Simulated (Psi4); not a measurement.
# MP2/aug-cc-pVDZ run of C2H5N (N-methylmethanimine)

What is the energy change on altering one bond length of C2H5N (N-methylmethanimine) at MP2/aug-cc-pVDZ? 

The calculation is run with Psi4 1.11.

4 further runs of the same task are left out: 1 that didn't finish, 3 set aside as unsound or not needed.

## (1) The system as given

The species is C2H5N (8 atoms), meant as a singlet with charge 0. SMILES: `C=NC`. Geometry: relaxed at PBE0-D4/def2-TZVP.

Bond lengths: C1–N2 1.257 Å, N2–C3 1.439 Å, C1–H4 1.100 Å, C1–H5 1.090 Å, C3–H6 1.100 Å, C3–H7 1.093 Å, C3–H8 1.093 Å. Angles: C1–N2–C3 117.9°, N2–C1–H4 123.2°, N2–C1–H5 119.4°, N2–C3–H6 113.7°, N2–C3–H7 109.0°, N2–C3–H8 109.1°, H4–C1–H5 117.3°, H6–C3–H7 109.1°, H6–C3–H8 109.1°, H7–C3–H8 106.7°.

## (2) The energy at MP2/aug-cc-pVDZ

input.json

```json
{
  "schema_name": "qcschema_input",
  "schema_version": 1,
  "molecule": {
    "schema_name": "qcschema_molecule",
    "schema_version": 2,
    "symbols": ["C", "N", "C", "H", "H", "H", "H", "H"],
    "geometry": [-1.34227247, 1.41464898, -1.49156083, 0.84281785, 0.59224017, -1.05522307, 1.17862218, -1.06580553, 1.07355341, -2.99559385, 0.9301232, -0.32862337, -1.64897502, 2.67169479, -3.09329269, -0.57239804, -1.43468007, 2.13104415, 1.95813421, -2.86123433, 0.4119603, 2.57966513, -0.24679823, 2.35214211],
    "molecular_charge": 0,
    "molecular_multiplicity": 1,
    "fix_symmetry": "c1",
    "fix_com": true,
    "fix_orientation": true
  },
  "driver": "energy",
  "model": {
    "method": "mp2",
    "basis": "aug-cc-pVDZ"
  },
  "keywords": {
    "reference": "rhf",
    "puream": true,
    "e_convergence": 1e-09,
    "d_convergence": 1e-08,
    "scf_type": "pk",
    "num_frozen_docc": 3,
    "mp2_type": "conv"
  }
}
```

Command:

```console
$ psi4 --qcschema input.json -n 1 --memory 1600MB
```

stdout:

```text
[...]
  Running in c1 symmetry.
[...]
  Nuclear repulsion =   72.513254339287073
[...]
  Multiplicity = 1
[...]
  Nalpha       = 12
  Nbeta        = 12
[...]
    Number of basis functions: 114
[...]
   @RHF iter   1:  -132.97782517780743   -6.61683e-01   3.52181e-03 ADIIS/DIIS
[...]
   @RHF iter  11:  -133.08039202438997   -2.89617e-11   8.18506e-09 DIIS
[...]
    Orbital Energies [Eh]
    ---------------------
    Doubly Occupied:
       1A    -15.573373     2A    -11.279982     3A    -11.255281
       4A     -1.237303     5A     -0.962575     6A     -0.794785
       7A     -0.658041     8A     -0.632708     9A     -0.590829
      10A     -0.530628    11A     -0.420463    12A     -0.408381
[...]
  @RHF Final Energy:  -133.08039202438997
   => Energetics <=
    Nuclear Repulsion Energy =             72.5132543392870730
    One-Electron Energy =                -322.4985964694591871
    Two-Electron Energy =                 116.9049501057821487
    Total Energy =                       -133.0803920243899654
[...]
 Multipole Moments:
 ------------------------------------------------------------------------------------
     Multipole            Electronic (a.u.)      Nuclear  (a.u.)        Total (a.u.)
 ------------------------------------------------------------------------------------
 L = 1.  Multiply by 2.5417464519 to convert [e a0] to [Debye]
 Dipole X            :         -4.8238760            4.2386556           -0.5852204
 Dipole Y            :         -5.4122207            5.2978472           -0.1143734
 Dipole Z            :          8.7542442           -8.4213755            0.3328686
 Magnitude           :                                                    0.6829097
[...]
	SCS-MP2 Total Energy (a.u.)        :  -133.53992936565541
	SOS-MP2 Total Energy (a.u.)        :  -133.50360954102453
	SCSN-MP2 Total Energy (a.u.)       :  -133.27216069844090
[...]
	SOS-PI-MP2 Total Energy (a.u.)     :  -133.57414579379696
[...]
	MP2 Total Energy (a.u.)            :  -133.54203276214469
[...]
```

The result, in JSON:

```text
{
 "driver": "energy",
 "model": {
  "method": "mp2",
  "basis": "aug-cc-pVDZ"
 },
 "success": true,
 "return_result": -133.5420327621447,
 "properties": {
  "calcinfo_nbasis": 114,
  "calcinfo_nmo": 114,
  "calcinfo_nalpha": 12,
  "calcinfo_nbeta": 12,
  "calcinfo_natom": 8,
  "nuclear_repulsion_energy": 72.51325433928707,
  "return_energy": -133.5420327621447,
  "scf_one_electron_energy": -322.4985964694592,
  "scf_two_electron_energy": 116.90495010578215,
  "scf_dipole_moment": [-0.5852203698472573, -0.11437343951887158, 0.3328686408076944],
  "scf_total_energy": -133.08039202438997,
  "scf_iterations": 11,
  "mp2_same_spin_correlation_energy": -0.10895947389259106,
  "mp2_opposite_spin_correlation_energy": -0.35268126386214194,
  "mp2_singles_energy": 0.0,
  "mp2_doubles_energy": -0.461640737754733,
  "mp2_correlation_energy": -0.4616407377547205,
  "mp2_total_energy": -133.5420327621447
 }
}
```

Run time: 13 s. Hardware: 1 thread of Intel Xeon 6975P-C (Granite Rapids), shared host; peak memory 0.87 GiB.

## (3) The distorted shape, same level

job.py

```python
import psi4

psi4.set_memory(1600000000)
psi4.set_num_threads(1)
psi4.core.set_output_file('c2h5n.out', False)

mol = psi4.geometry("""
0 1
C     -0.579027     0.787071    -0.881637
N      0.577273     0.351871    -0.650737
C      0.754973    -0.525529     0.475763
H     -1.585200     0.492200    -0.173900
H     -0.741327     1.452271    -1.729237
H     -0.171627    -0.720729     1.035363
H      1.167473    -1.475629     0.125663
H      1.496373    -0.092129     1.152363
symmetry c1
no_reorient
no_com
""")

options = {'basis': 'aug-cc-pVDZ', 'puream': True, 'e_convergence': 1e-09, 'd_convergence': 1e-08, 'scf_type': 'pk', 'num_frozen_docc': 3, 'mp2_type': 'conv'}
psi4.set_options(options)

E = psi4.energy("mp2")
print(f'mp2 energy: {E:.10f} Eh')
```

Command:

```console
$ python job.py
```

c2h5n.out:

```text
[...]
  Running in c1 symmetry.
[...]
  Nuclear repulsion =   71.958024517231337
[...]
  Multiplicity = 1
[...]
  Nalpha       = 12
  Nbeta        = 12
[...]
    Number of basis functions: 114
[...]
   @RHF iter   1:  -132.95955359802943   -7.14394e-01   3.59692e-03 DIIS/ADIIS
[...]
   @RHF iter  11:  -133.06620325046651   -2.31353e-11   9.04954e-09 DIIS
[...]
    Orbital Energies [Eh]
    ---------------------
    Doubly Occupied:
       1A    -15.577398     2A    -11.297875     3A    -11.256588
       4A     -1.238922     5A     -0.962089     6A     -0.779017
       7A     -0.649749     8A     -0.621145     9A     -0.592236
      10A     -0.524546    11A     -0.423120    12A     -0.406177
[...]
  @RHF Final Energy:  -133.06620325046651
   => Energetics <=
    Nuclear Repulsion Energy =             71.9580245172313369
    One-Electron Energy =                -321.3907264507291188
    Two-Electron Energy =                 116.3664986830312813
    Total Energy =                       -133.0662032504665149
[...]
 Multipole Moments:
 ------------------------------------------------------------------------------------
     Multipole            Electronic (a.u.)      Nuclear  (a.u.)        Total (a.u.)
 ------------------------------------------------------------------------------------
 L = 1.  Multiply by 2.5417464519 to convert [e a0] to [Debye]
 Dipole X            :        -10.4633139            9.9442661           -0.5190478
 Dipole Y            :         -7.0778210            6.9699392           -0.1078818
 Dipole Z            :         12.7383894          -12.4346833            0.3037061
 Magnitude           :                                                    0.6109718
[...]
	SCS-MP2 Total Energy (a.u.)        :  -133.52945823499476
	SOS-MP2 Total Energy (a.u.)        :  -133.49286924310923
	SCSN-MP2 Total Energy (a.u.)       :  -133.25939312762199
[...]
	SOS-PI-MP2 Total Energy (a.u.)     :  -133.56398024188300
[...]
	MP2 Total Energy (a.u.)            :  -133.53152521999198
[...]
```

Standard output:

```text
mp2 energy: -133.5315252200 Eh
```

It took 12 s on 1 thread of Intel Xeon 6975P-C (Granite Rapids), shared host; peak memory 0.87 GiB.

## (4) Summary of results

At MP2/aug-cc-pVDZ, 3 core orbitals frozen:

| quantity | value |
| --- | --- |
| first shape: total energy | -133.54203 Eh |
| first shape: HOMO energy (Hartree–Fock orbitals) | -11.11 eV |
| first shape: LUMO energy (Hartree–Fock orbitals) | 0.98 eV |
| first shape: HOMO–LUMO gap (Hartree–Fock orbitals) | 12.09 eV |
| first shape: correlation energy (3 core orbitals frozen) | -461.6 mEh |
| distorted shape: total energy | -133.53153 Eh |
| distorted shape: HOMO energy (Hartree–Fock orbitals) | -11.05 eV |
| distorted shape: LUMO energy (Hartree–Fock orbitals) | 1.00 eV |
| distorted shape: HOMO–LUMO gap (Hartree–Fock orbitals) | 12.05 eV |
| distorted shape: correlation energy (3 core orbitals frozen) | -465.3 mEh |
| energy change with the C1–H4 bond stretched from 1.100 to 1.265 Å | 0.286 eV |

In words: With the C1–H4 bond stretched from 1.100 to 1.265 Å the energy rises by 0.29 eV (6.6 kcal/mol). The first shape isn't relaxed at this level, so the change isn't measured from a minimum.
